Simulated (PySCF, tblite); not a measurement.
# P2H4: metal-cation adducts, NMR shifts

What do calculations give for the metal-cation adducts, NMR shifts of P2H4 (`PP`)?

Computed with tblite 0.8.0 and PySCF 2.14.0 and routines of our own; the level stands in each step. Atoms count from 0.

## 1. The system as given

6 atoms, charge 0, multiplicity 1; geometry from: start built from the parent or by distance geometry.

## 2. Geometry optimisation with GFN2-xTB

The job: settings as JSON, then the geometry in Å.

```
{"job": {"kind": "relax", "xc": "GFN2-xTB", "basis": "xTB"}, "charge": 0, "multiplicity": 1}
P     -1.082800    -0.123500     0.452000
P      1.073600     0.079800     0.422200
H     -1.631400     1.136300    -0.036500
H     -1.558800    -1.164700    -0.430900
H      1.726300    -1.119400    -0.047200
H      1.479200     1.195500    -0.402800
```

Run with:

```console
$ OMP_NUM_THREADS=1 python redox_run.py task.json out
```

One launch serves the whole session: the jobs run in the order shown.

Standard output:

```text
step      E/eV     max force
  0    -191.09714    1.379
  1    -191.23080    1.281
  2    -191.87569    1.140
  3    -191.91339    0.798
  4    -191.97208    0.563
  5    -191.99051    0.536
  6    -192.03861    0.691
  7    -192.06141    0.619
  8    -192.12113    0.665
  9    -192.15700    0.439
 10    -192.16580    0.196
 11    -192.16801    0.125
 12    -192.16905    0.119
 13    -192.17088    0.150
 14    -192.17387    0.234
 15    -192.17801    0.273
 16    -192.18262    0.234
 17    -192.18707    0.180
 18    -192.19138    0.225
 19    -192.19805    0.298
 20    -192.21131    0.315
 21    -192.22657    0.369
 22    -192.24036    0.531
 23    -192.24882    0.454
 24    -192.26128    0.338
 25    -192.27525    0.403
 26    -192.28393    0.325
 27    -192.28903    0.215
 28    -192.29216    0.178
 29    -192.29444    0.172
 30    -192.29712    0.180
 31    -192.29923    0.205
 32    -192.30315    0.226
 33    -192.30752    0.270
 34    -192.31634    0.242
 35    -192.32095    0.337
 36    -192.31903    0.601
 37    -192.33022    0.212
 38    -192.33714    0.213
 39    -192.31751    0.831
 40    -192.34625    0.266
 41    -192.35043    0.326
 42    -192.35374    0.551
 43    -192.35664    0.433
 44    -192.35876    0.395
 45    -192.36897    0.261
 46    -192.37478    0.262
 47    -192.38326    0.412
 48    -192.38907    0.286
 49    -192.39738    0.255
 50    -192.40307    0.228
 51    -192.41059    0.218
 52    -192.41592    0.254
 53    -192.41579    0.367
 54    -192.42030    0.086
 55    -192.42097    0.074
 56    -192.42159    0.051
 57    -192.42170    0.031
 58    -192.42175    0.012
 59    -192.42176    0.015
 60    -192.42178    0.015
 61    -192.42180    0.011
 62    -192.42181    0.008
```

Relaxation path: (not every step is listed)

| step | energy from step 0 (eV) | largest force (eV/Å) |
| --- | --- | --- |
| 0 | 0.0000 | 1.3789 |
| 1 | -0.1337 | 1.2814 |
| 2 | -0.7785 | 1.1395 |
| 3 | -0.8162 | 0.7981 |
| 4 | -0.8749 | 0.5631 |
| 5 | -0.8934 | 0.5363 |
| 6 | -0.9415 | 0.6914 |
| 7 | -0.9643 | 0.6192 |
| 8 | -1.0240 | 0.6652 |
| 12 | -1.0719 | 0.1194 |
| 16 | -1.0855 | 0.2337 |
| 20 | -1.1142 | 0.3149 |
| 24 | -1.1641 | 0.3379 |
| 28 | -1.1950 | 0.1778 |
| 32 | -1.2060 | 0.2261 |
| 36 | -1.2219 | 0.6010 |
| 40 | -1.2491 | 0.2662 |
| 44 | -1.2616 | 0.3951 |
| 48 | -1.2919 | 0.2860 |
| 52 | -1.3188 | 0.2540 |
| 56 | -1.3245 | 0.0512 |
| 57 | -1.3246 | 0.0314 |
| 58 | -1.3246 | 0.0117 |
| 59 | -1.3246 | 0.0154 |
| 60 | -1.3246 | 0.0146 |
| 61 | -1.3247 | 0.0106 |
| 62 | -1.3247 | 0.0077 |

Close pairs (by a distance rule), those that changed most:

| bond | before (Å) | after (Å) | change (Å) |
| --- | --- | --- | --- |
| P0–H2 | 1.458 | 1.395 | -0.063 |
| P0–H3 | 1.446 | 1.395 | -0.050 |
| P1–H5 | 1.446 | 1.395 | -0.050 |
| P1–H4 | 1.444 | 1.396 | -0.048 |
| P0–P1 | 2.166 | 2.153 | -0.013 |

The next job starts from the end point, and lists it.

## 3. Vibrational analysis with GFN2-xTB

The job: settings as JSON, then the geometry in Å.

```
{"job": {"kind": "ir", "xc": "GFN2-xTB", "basis": "xTB"}, "charge": 0, "multiplicity": 1}
P     -0.929389    -0.540664     0.001475
P      0.931628     0.542447    -0.015396
H     -1.486666     0.248030     1.008722
H     -1.505035     0.244335    -0.998111
H      1.505990    -0.245109     0.983337
H      1.489718    -0.245058    -1.023177
```

Standard output:

```text
mode    cm-1     km/mol
  1     179.0     16.93
  2     516.4      0.00
  3     627.2      4.00
  4     646.2      6.05
  5     873.8      0.00
  6     885.4      0.00
  7    1108.6      0.00
  8    1133.5     18.29
  9    2224.2      0.05
 10    2256.5    124.80
 11    2301.8      0.71
 12    2314.0    228.25
ZPE 90.118  H(298)-E 103.320  G(298)-E 23.947 kJ/mol  S 266.22 J/(mol K)
```

The strongest bands and the atoms that carry them (share of the mass-weighted mode):

| cm⁻¹ | km/mol | atoms |
| --- | --- | --- |
| 179 | 16.9 | H3 24 %, H2 24 %, H5 24 %, H4 24 % |
| 627 | 4.0 | H3 25 %, H4 25 %, H5 25 %, H2 25 % |
| 646 | 6.0 | H5 24 %, H2 24 %, H3 24 %, H4 23 % |
| 1134 | 18.3 | H5 24 %, H4 24 %, H3 24 %, H2 24 % |
| 2256 | 124.8 | H2 26 %, H3 25 %, H4 24 %, H5 23 % |
| 2302 | 0.7 | H5 27 %, H4 26 %, H3 22 %, H2 21 % |
| 2314 | 228.2 | H3 27 %, H2 27 %, H5 22 %, H4 21 % |

## 4. Geometry optimisation at PBE0-D3(BJ)/def2-SVP

The job, as its differences from that of step 3:

```diff
@@ -1,2 +1,2 @@
-{"job": {"kind": "ir", "xc": "GFN2-xTB", "basis": "xTB"}, "charge": 0, "multiplicity": 1}
+{"job": {"xc": "PBE0", "basis": "def2-SVP", "d3": "d3bj", "grid": 1, "kind": "geom"}, "charge": 0, "multiplicity": 1}
 P     -0.929389    -0.540664     0.001475
```

Standard output:

```text
step   0  E = -684.61743306  max force = 0.027980
step   1  E = -684.62139863  max force = 0.004945
step   2  E = -684.62152201  max force = 0.000395
step   3  E = -684.62152233  max force = 0.000040
optimisation converged
```

Run time: 2.9 s. Hardware: 1 thread of Intel Xeon Platinum 8488C, shared host.

Along the way:

| step | energy from step 0 (eV) | largest force component (eV/Å) |
| --- | --- | --- |
| 0 | 0.0000 | 1.4388 |
| 1 | -0.1079 | 0.2543 |
| 2 | -0.1113 | 0.0203 |
| 3 | -0.1113 | 0.0021 |

Close pairs (by a distance rule), those that changed most:

| bond | before (Å) | after (Å) | change (Å) |
| --- | --- | --- | --- |
| P0–P1 | 2.153 | 2.246 | +0.093 |
| P0–H3 | 1.395 | 1.430 | +0.035 |
| P0–H2 | 1.395 | 1.430 | +0.035 |
| P1–H5 | 1.395 | 1.430 | +0.035 |
| P1–H4 | 1.396 | 1.430 | +0.035 |

The end geometry stands in the next job.

| at the end point | value |
| --- | --- |
| point group (found at 0.08 Å tolerance) | C2h |
| rotational constants (GHz, main isotopes) | 63.735, 5.745, 5.704 |
| dipole moment (D) | 0.00 |

## 5. Harmonic vibrations (P2H4): PBE0-D3(BJ)/def2-SVP

The job: settings as JSON, then the geometry in Å.

```
{"job": {"xc": "PBE0", "basis": "def2-SVP", "d3": "d3bj", "grid": 2, "kind": "hessian"}, "charge": 0, "multiplicity": 1}
P     -0.969503    -0.563542     0.003886
P      0.972525     0.564858    -0.017972
H     -1.530741     0.250432     1.037595
H     -1.550884     0.245759    -1.022336
H      1.554206    -0.244869     1.007748
H      1.533436    -0.248709    -1.052179
```

Standard output:

```text
coarse grid: 5728 points
cycle   1  E = -684.5462185269  dE = -1.636e-01  |g| = 7.342e-02  |ddm| = 2.096e+00
cycle   2  E = -684.5481772416  dE = -1.959e-03  |g| = 3.633e-02  |ddm| = 2.517e-01
cycle   3  E = -684.5486371090  dE = -4.599e-04  |g| = 8.098e-03  |ddm| = 8.728e-02
cycle   4  E = -684.5486566727  dE = -1.956e-05  |g| = 2.519e-03  |ddm| = 1.842e-02
cycle   5  E = -684.5486589333  dE = -2.261e-06  |g| = 3.040e-04  |ddm| = 4.142e-03
final grid: 45344 points
cycle   6  E = -684.6215380833  dE = -6.454e-06  |g| = 1.724e-03  |ddm| = 2.026e-02
cycle   7  E = -684.6215385768  dE = -4.935e-07  |g| = 1.287e-03  |ddm| = 6.004e-03
cycle   8  E = -684.6215391220  dE = -5.453e-07  |g| = 1.167e-04  |ddm| = 2.656e-03
cycle   9  E = -684.6215391273  dE = -5.217e-09  |g| = 2.016e-05  |ddm| = 1.967e-04
cycle  10  E = -684.6215391274  dE = -1.623e-10  |g| = 1.494e-06  |ddm| = 4.098e-05
cycle  11  E = -684.6215391274  dE = -3.411e-12  |g| = 2.725e-07  |ddm| = 2.662e-06
converged SCF energy = -684.6215391274

mode    cm-1
  1     115.9
  2     446.1
  3     626.3
  4     639.3
  5     867.9
  6     919.7
  7    1084.1
  8    1092.8
  9    2389.6
 10    2397.5
 11    2401.3
 12    2414.5
ZPE 92.081  H(298)-E 105.729  G(298)-E 25.002 kJ/mol  S 270.76 J/(mol K)
```

Run time: 17 s. Hardware: 1 thread of Intel Xeon Platinum 8488C, shared host; peak memory 0.75 GiB.

Zero-point energy 92.08 kJ/mol (xTB gave 90.12).

## 6. Single point (P₂H₄): wB97X-D3(BJ)/def2-TZVP

Geometry: PBE0-D3(BJ)/def2-SVP.

The job: settings as JSON, then the geometry in Å.

```
{"job": {"kind": "sp", "xc": "wB97X", "basis": "def2-TZVP", "d3": "d3bj", "grid": 2}, "charge": 0, "multiplicity": 1}
P     -0.969503    -0.563542     0.003886
P      0.972525     0.564858    -0.017972
H     -1.530741     0.250432     1.037595
H     -1.550884     0.245759    -1.022336
H      1.554206    -0.244869     1.007748
H      1.533436    -0.248709    -1.052179
```

Standard output:

```text
coarse grid: 5728 points
cycle   1  E = -685.1475663746  dE = -2.320e-01  |g| = 1.801e-01  |ddm| = 1.646e+00
cycle   2  E = -685.1586108865  dE = -1.104e-02  |g| = 6.098e-02  |ddm| = 1.527e-01
cycle   3  E = -685.1595432276  dE = -9.323e-04  |g| = 1.556e-02  |ddm| = 5.437e-02
cycle   4  E = -685.1597048547  dE = -1.616e-04  |g| = 4.845e-03  |ddm| = 3.014e-02
cycle   5  E = -685.1597179706  dE = -1.312e-05  |g| = 1.026e-03  |ddm| = 8.819e-03
cycle   6  E = -685.1597191712  dE = -1.201e-06  |g| = 1.792e-04  |ddm| = 4.329e-03
final grid: 45344 points
cycle   7  E = -685.1619315264  dE = -8.911e-06  |g| = 1.112e-03  |ddm| = 1.105e-02
cycle   8  E = -685.1619318486  dE = -3.222e-07  |g| = 5.844e-04  |ddm| = 1.585e-03
cycle   9  E = -685.1619319137  dE = -6.515e-08  |g| = 7.541e-05  |ddm| = 6.549e-04
cycle  10  E = -685.1619319165  dE = -2.735e-09  |g| = 1.848e-05  |ddm| = 1.884e-04
converged SCF energy = -685.1619319165
```

Wall time 1.3 s (1 thread of Intel Xeon Platinum 8488C, shared host).

## 7. Geometry optimisation with GFN2-xTB

This step treats CuP2H4+, `PP.[Cu+]`.

The job: settings as JSON, then the geometry in Å.

```
{"job": {"kind": "relax", "xc": "GFN2-xTB", "basis": "xTB"}, "charge": 1, "multiplicity": 1}
P     -0.953300    -0.569700    -0.001400
P      0.961800     0.573500    -0.041000
H     -1.513300     0.242800     1.040800
H     -1.553400     0.260400    -1.042900
H      1.551000    -0.248700     1.019100
H      1.522400    -0.250400    -1.061000
Cu    -1.378600    -3.029600    -0.148300
```

Standard output:

```text
step      E/eV     max force
  0    -286.48896    1.563
  1    -286.58948    0.880
  2    -286.66176    0.880
  3    -286.68063    0.828
  4    -286.78737    0.574
  5    -286.79546    0.328
  6    -286.80095    0.182
  7    -286.80514    0.251
  8    -286.80822    0.261
  9    -286.81083    0.142
 10    -286.81135    0.041
 11    -286.81143    0.019
 12    -286.81146    0.019
 13    -286.81152    0.027
 14    -286.81160    0.033
 15    -286.81168    0.028
 16    -286.81172    0.015
 17    -286.81175    0.015
 18    -286.81177    0.020
 19    -286.81180    0.025
 20    -286.81183    0.020
 21    -286.81185    0.009
```

The steps of the relaxation:

| step | energy from step 0 (eV) | largest force (eV/Å) |
| --- | --- | --- |
| 0 | 0.0000 | 1.5625 |
| 1 | -0.1005 | 0.8802 |
| 2 | -0.1728 | 0.8802 |
| 3 | -0.1917 | 0.8280 |
| 4 | -0.2984 | 0.5736 |
| 5 | -0.3065 | 0.3282 |
| 6 | -0.3120 | 0.1823 |
| 7 | -0.3162 | 0.2515 |
| 8 | -0.3193 | 0.2611 |
| 9 | -0.3219 | 0.1424 |
| 10 | -0.3224 | 0.0410 |
| 11 | -0.3225 | 0.0191 |
| 12 | -0.3225 | 0.0193 |
| 13 | -0.3226 | 0.0268 |
| 14 | -0.3226 | 0.0335 |
| 15 | -0.3227 | 0.0279 |
| 16 | -0.3228 | 0.0153 |
| 17 | -0.3228 | 0.0154 |
| 18 | -0.3228 | 0.0199 |
| 19 | -0.3228 | 0.0255 |
| 20 | -0.3229 | 0.0200 |
| 21 | -0.3229 | 0.0092 |

Distances of close pairs at the start and the end, largest changes first:

| bond | before (Å) | after (Å) | change (Å) |
| --- | --- | --- | --- |
| P0–Cu6 | 2.501 | 2.274 | -0.227 |
| P0–H3 | 1.461 | 1.383 | -0.078 |
| P0–P1 | 2.231 | 2.160 | -0.071 |
| P1–H4 | 1.465 | 1.405 | -0.060 |
| P0–H2 | 1.435 | 1.383 | -0.052 |
| P1–H5 | 1.426 | 1.405 | -0.021 |

The final coordinates are the input of the step that follows.

## 8. Infrared spectrum with GFN2-xTB

The job: settings as JSON, then the geometry in Å.

```
{"job": {"kind": "ir", "xc": "GFN2-xTB", "basis": "xTB"}, "charge": 1, "multiplicity": 1}
P     -0.895490    -0.534730    -0.034561
P      0.975816     0.543616    -0.028145
H     -1.543628     0.086533     1.017353
H     -1.573011     0.154909    -1.023721
H      1.519249    -0.261296     0.987202
H      1.521219    -0.252684    -1.049488
Cu    -1.367430    -2.757991    -0.103326
```

Standard output:

```text
mode    cm-1     km/mol
  1      91.9      0.62
  2     123.3     10.47
  3     244.0      3.99
  4     286.4      6.04
  5     507.3      1.34
  6     646.4     12.98
  7     670.2     10.29
  8     847.9      1.02
  9     875.6     21.58
 10    1078.6      2.21
 11    1101.6     16.58
 12    2198.7     30.61
 13    2245.8     53.70
 14    2371.5     15.13
 15    2392.4     33.99
ZPE 93.796  H(298)-E 111.670  G(298)-E 13.697 kJ/mol  S 328.60 J/(mol K)
```

Which atoms move in the most intense modes:

| cm⁻¹ | km/mol | atoms |
| --- | --- | --- |
| 123 | 10.5 | H4 41 %, H5 41 % |
| 646 | 13.0 | H4 26 %, H2 25 %, H3 25 %, H5 23 % |
| 876 | 21.6 | H3 27 %, H2 23 %, H4 20 %, H5 20 % |
| 1102 | 16.6 | H2 38 %, H3 38 %, H5 11 %, H4 11 % |
| 2199 | 30.6 | H5 50 %, H4 47 % |
| 2246 | 53.7 | H4 50 %, H5 47 % |
| 2372 | 15.1 | H3 51 %, H2 46 % |
| 2392 | 34.0 | H2 51 %, H3 45 % |

## 9. Optimising the geometry at PBE0-D3(BJ)/def2-SVP

This step treats CuP₂H₄+, `PP.[Cu+]`.

The job, as its differences from that of step 8:

```diff
@@ -1,2 +1,2 @@
-{"job": {"kind": "ir", "xc": "GFN2-xTB", "basis": "xTB"}, "charge": 1, "multiplicity": 1}
+{"job": {"xc": "PBE0", "basis": "def2-SVP", "d3": "d3bj", "grid": 1, "kind": "geom"}, "charge": 1, "multiplicity": 1}
 P     -0.895490    -0.534730    -0.034561
```

Standard output:

```text
step   0  E = -2324.43302790  max force = 0.021897
step   1  E = -2324.43670868  max force = 0.003937
step   2  E = -2324.43654727  max force = 0.004076
step   3  E = -2324.43683636  max force = 0.000662
step   4  E = -2324.43686750  max force = 0.000291
step   5  E = -2324.43687420  max force = 0.000261
optimisation converged
```

Run time: 16 s. Hardware: 1 thread of Intel Xeon Platinum 8488C, shared host.

Step by step: (the energy doesn't fall at every step)

| step | energy from step 0 (eV) | largest force component (eV/Å) |
| --- | --- | --- |
| 0 | 0.0000 | 1.1260 |
| 1 | -0.1002 | 0.2024 |
| 2 | -0.0958 | 0.2096 |
| 3 | -0.1036 | 0.0340 |
| 4 | -0.1045 | 0.0150 |
| 5 | -0.1047 | 0.0134 |

Distances of close pairs at the start and the end, largest changes first:

| bond | before (Å) | after (Å) | change (Å) |
| --- | --- | --- | --- |
| P0–P1 | 2.160 | 2.224 | +0.064 |
| P0–Cu6 | 2.274 | 2.219 | -0.055 |
| P0–H2 | 1.383 | 1.417 | +0.034 |
| P0–H3 | 1.383 | 1.417 | +0.034 |
| P1–H4 | 1.405 | 1.428 | +0.023 |
| P1–H5 | 1.405 | 1.428 | +0.023 |

The next job starts from the end point, and lists it.

| at the end point | value |
| --- | --- |
| point group (found at 0.08 Å tolerance) | Cs |
| rotational constants (GHz, main isotopes) | 13.514, 1.466, 1.354 |

(Continued in part 2 of 3.)
